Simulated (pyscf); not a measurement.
PySCF, gas phase, ωB97X-D3(BJ)/def2-SVP geometries.

Estimate the classical barrier height and the reaction energy of H₂C=SiH₂ + HCl -> H₃C–SiH₂–Cl at HF/def2-TZVP. The step runs on the singlet surface, breaks Cl–H and forms C–H, Cl–Si; take the separated reactants as zero.

ΔE‡ = 64.2 kJ/mol, ΔE = -341.4 kJ/mol. CCSD(T)/def2-TZVPP + ΔMP2(QZVPP) gives 27.7 kJ/mol and -320.8 kJ/mol. Zero-point energy shifts the barrier by 0.0 kJ/mol. It is an addition across a multiple bond or ene-type step, with an imaginary mode of 954i cm⁻¹. On the reactant side the descent ends in a complex, 19.7 kJ/mol under the separated species and 27.0 kJ/mol under the saddle at ωB97X-D3(BJ)/def2-TZVP. On the product side the descent stops with the methyl group eclipsed, at the top of its rotation barrier and not in a minimum, 6.6 kJ/mol over the staggered minimum and 351.7 kJ/mol under the saddle at ωB97X-D3(BJ). At ωB97X-D3(BJ) the barrier from the zero used here is 7.3 kJ/mol. One saddle was located; it need not be the lowest between these sides. The CCSD(T) − MP2 part came from the unnamed code, without density fitting, on the same reference.
